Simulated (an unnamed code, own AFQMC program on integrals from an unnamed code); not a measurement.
# SiNH2 (doublet): AFQMC on the coupled-cluster ladder at distance Si1–N2 = 1.919 Å, cc-pVDZ, part 2 of 2

unnamed code, Gaussian basis, and an in-house AFQMC program on its integrals; all values are calculated; cc-pVDZ, frozen cores.

### 10 Phaseless AFQMC, CISD trial on UHF

It reads the integrals that the CCSD(T) run on this determinant wrote.

Launch:

```console
> afqmc ham --method phaseless --trial cisd --walkers 60 --populations 1 --least-time 40 --time-step 0.005 --steps-per-block 50 --equilibration-blocks 28 --max-blocks 300 --target-error 0.0004 --factor-cut 1e-05 --start spin_pure --seed 1855 --release-times 0.24,0.51,0.99,1.62,2.4 --release-step 0.03 --release-every 4 --taylor-order 6
```

The program printed:

```text
orbitals 36  electrons 6 5  factors 271 of 409
reference energy -344.50298559 Eh
CCSD correlation -0.26758617 Eh in 12 cycles, weight of the determinant in the CISD state 0.8684
energy of the start -344.769672 Eh
 block  time / (1/Eh)  mean weight  energy / Eh
     1     0.250  0.9997  -344.766089
     2     0.500  1.0001  -344.769517
     3     0.750  1.0006  -344.771296
     4     1.000  1.0006  -344.771878
     5     1.250  0.9965  -344.772298
     6     1.500  1.0002  -344.776927
     7     1.750  1.0003  -344.776198
     8     2.000  1.0004  -344.776920
     9     2.250  1.0006  -344.774309
    10     2.500  1.0008  -344.783006
    17     4.250  0.9973  -344.793209
    25     6.250  0.9991  -344.774739
    33     8.250  1.0012  -344.782889
    41    10.250  1.0016  -344.793664
    49    12.250  1.0002  -344.771216
    57    14.250  0.9996  -344.782799
    65    16.250  1.0006  -344.778267
    73    18.250  0.9980  -344.782697
    81    20.250  0.9984  -344.791351
    89    22.250  1.0024  -344.774277
    97    24.250  1.0002  -344.783586
   105    26.250  0.9983  -344.788764
   113    28.250  0.9988  -344.791225
   121    30.250  0.9986  -344.778936
   129    32.250  0.9989  -344.781318
   137    34.250  1.0015  -344.782274
   145    36.250  0.9993  -344.775978
   153    38.250  1.0002  -344.785581
   161    40.250  0.9967  -344.778336
   169    42.250  0.9988  -344.781221
   177    44.250  1.0006  -344.778402
   185    46.250  1.0016  -344.782131
   193    48.250  1.0007  -344.780696
   201    50.250  0.9976  -344.774814
   209    52.250  1.0017  -344.775206
   217    54.250  1.0002  -344.777085
   225    56.250  0.9980  -344.770112
   233    58.250  0.9990  -344.779058
   241    60.250  1.0011  -344.783544
   249    62.250  1.0003  -344.777756
   257    64.250  0.9999  -344.786783
   265    66.250  1.0004  -344.781355
   273    68.250  1.0014  -344.778338
   281    70.250  1.0016  -344.787835
   289    72.250  0.9986  -344.782709
   297    74.250  0.9987  -344.787414
   305    76.250  0.9984  -344.781588
   313    78.250  1.0021  -344.779612
   321    80.250  1.0001  -344.799509
blocks merged  error / Eh  count
     1  0.000369  300
     2  0.000450  150
     4  0.000545  75
     8  0.000630  37
    16  0.000758  18
    32  0.000823  9
released: time / (1/Eh)  energy / Eh  error  mean overlap
  0.24  -344.781976  0.000845  0.9956
  0.51  -344.782442  0.000791  0.9949
  0.99  -344.783165  0.001076  0.9600
  1.62  -344.781433  0.000803  0.9573
  2.40  -344.781418  0.000849  0.9685
energy -344.781625 +/- 0.000758 Eh
```

Energy -9381.9860 ± 0.0206 eV. Caveats: constraint bias not in the error; error above the target.

### 11 Phaseless AFQMC, single-determinant trial on UHF

It reads the integrals that the CCSD(T) run on this determinant wrote.

Launch:

```console
> afqmc ham --method phaseless --trial hf --walkers 120 --populations 1 --least-time 40 --time-step 0.005 --steps-per-block 20 --equilibration-blocks 112 --max-blocks 600 --target-error 0.0012000000000000001 --factor-cut 1e-05 --start spin_pure --seed 4200 --taylor-order 6
```

The program printed:

```text
orbitals 36  electrons 6 5  factors 271 of 409
reference energy -344.50298559 Eh
CCSD correlation -0.26758617 Eh in 12 cycles, weight of the determinant in the CISD state 0.8684
energy of the start -344.503319 Eh
 block  time / (1/Eh)  mean weight  energy / Eh
     1     0.100  1.0009  -344.564825
     2     0.200  1.0024  -344.612262
     3     0.300  1.0016  -344.642132
     4     0.400  0.9990  -344.657094
     5     0.500  1.0006  -344.679395
     6     0.600  1.0000  -344.687327
     7     0.700  1.0010  -344.707891
     8     0.800  1.0011  -344.723278
     9     0.900  1.0025  -344.729957
    10     1.000  0.9967  -344.737617
    18     1.800  0.9993  -344.782588
    35     3.500  0.9989  -344.771080
    52     5.200  0.9993  -344.769772
    69     6.900  1.0008  -344.788447
    86     8.600  1.0012  -344.809231
   103    10.300  1.0015  -344.824707
   120    12.000  1.0026  -344.794649
   137    13.700  1.0012  -344.790462
   154    15.400  0.9992  -344.795323
   171    17.100  0.9995  -344.790950
   188    18.800  1.0005  -344.815393
   205    20.500  0.9995  -344.807247
   222    22.200  0.9980  -344.771910
   239    23.900  1.0009  -344.810209
   256    25.600  0.9970  -344.753089
   273    27.300  1.0008  -344.776317
   290    29.000  1.0009  -344.778808
   307    30.700  0.9976  -344.738590
   324    32.400  0.9992  -344.788776
   341    34.100  1.0004  -344.794185
   358    35.800  1.0013  -344.776370
   375    37.500  1.0006  -344.813945
   392    39.200  1.0008  -344.788143
   409    40.900  1.0002  -344.784791
   426    42.600  0.9977  -344.791616
   443    44.300  0.9978  -344.774392
   460    46.000  1.0004  -344.776376
   477    47.700  1.0002  -344.747541
   494    49.400  0.9998  -344.738024
   511    51.100  1.0014  -344.758858
   528    52.800  0.9975  -344.772509
   545    54.500  0.9991  -344.792416
   562    56.200  0.9991  -344.771871
   579    57.900  1.0014  -344.807072
   596    59.600  1.0002  -344.760915
   613    61.300  1.0016  -344.787694
   630    63.000  0.9989  -344.752679
   647    64.700  0.9992  -344.771199
   664    66.400  1.0010  -344.768256
   681    68.100  0.9999  -344.766838
   698    69.800  1.0008  -344.775116
blocks merged  error / Eh  count
     1  0.000992  600
     2  0.001308  300
     4  0.001617  150
     8  0.001936  75
    16  0.002176  37
    32  0.002447  18
    64  0.003263  9
energy -344.783852 +/- 0.002447 Eh
```

Energy -9382.0466 ± 0.0666 eV. Caveats: constraint bias not in the error; error above the target. The error still grows with block length (0.0592 to 0.0888 eV), so the bar may be too small.

### 12 Free-projection AFQMC, CISD trial on UHF

It reads the integrals that the CCSD(T) run on this determinant wrote.

Launch:

```console
> afqmc ham --method free --trial cisd --walkers 60 --time-step 0.03 --max-blocks 80 --target-error 0.0004 --factor-cut 1e-05 --seed 9891 --times 0,0.21,0.42,0.81,1.2,1.8,2.4,3 --taylor-order 8
```

The program printed:

```text
orbitals 36  electrons 6 5  factors 271 of 409
reference energy -344.50298559 Eh
CCSD correlation -0.26758617 Eh in 12 cycles, weight of the determinant in the CISD state 0.8684
repeat  energy at the last time / Eh  error
    10  -344.778358  0.001140
    20  -344.779182  0.001072
    30  -344.778806  0.000894
    40  -344.779483  0.000865
    50  -344.779947  0.000767
    60  -344.780382  0.000795
    70  -344.780503  0.000718
    80  -344.780588  0.000651
time / (1/Eh)  energy / Eh  error  mean overlap
  0.00  -344.770847  0.000341  1.1519
  0.21  -344.775430  0.000299  1.1523
  0.42  -344.777796  0.000324  1.1555
  0.81  -344.779397  0.000373  1.1590
  1.20  -344.779632  0.000438  1.1707
  1.80  -344.780055  0.000564  1.1801
  2.40  -344.782029  0.000648  1.1476
  3.00  -344.780588  0.000651  1.1498
energy -344.780588 +/- 0.000651 Eh
```

Energy -9381.9578 ± 0.0177 eV. Caveats: remainder of the start not in the error; error above the target.

### 13 AFQMC on the ladder

On the UHF determinant, counted from CCSDT(Q) (a yardstick, not exact):

| level | energy (eV) | from CCSDT(Q) (kcal/mol) | statistical error (kcal/mol) |
| --- | --- | --- | --- |
| HF | -9374.4038 | +174.68 |  |
| MP2 | -9380.9753 | +23.14 |  |
| CCSD | -9381.6852 | +6.77 |  |
| CCSD(T) | -9381.9270 | +1.19 |  |
| CCSDT(Q) | -9381.9787 | 0.00 |  |
| Phaseless AFQMC, CISD trial, step 0.005, 60 walkers | -9381.9860 | -0.17 | 0.48 |
| Phaseless AFQMC, single-determinant trial, step 0.005, 120 walkers | -9382.0466 | -1.57 | 1.54 |
| Free-projection AFQMC, CISD trial, step 0.03, 60 walkers | -9381.9578 | +0.48 | 0.41 |

The functionals' totals stand on their own zeros and serve differences with other points: PBE -9392.750 eV; r2SCAN -9396.935 eV; PBE0 -9393.471 eV; B3LYP -9399.128 eV; wB97M-V -9397.370 eV; B2PLYP -9393.648 eV.

### 14 Results

The summary covers parts 1 to 2.

| quantity | value |
| --- | --- |
| CCSD(T) on UHF from CCSDT(Q) | +1.19 kcal/mol |
| Phaseless AFQMC, CISD trial on UHF from CCSDT(Q) | -0.17 ± 0.48 kcal/mol |
| Phaseless AFQMC, single-determinant trial on UHF from CCSDT(Q) | -1.57 ± 1.54 kcal/mol |
| Free-projection AFQMC, CISD trial on UHF from CCSDT(Q) | +0.48 ± 0.41 kcal/mol |

What this shows: On UHF the phaseless walk with the CISD trial lies -0.17 kcal/mol from CCSDT(Q), within three error bars. Free projection has no constraint; at the last time it gives +0.48 ± 0.41 kcal/mol, and from a start that isn't spin pure other spins can mix in. Error bars are statistical and leave out the constraint, the time step and what remains of the start.
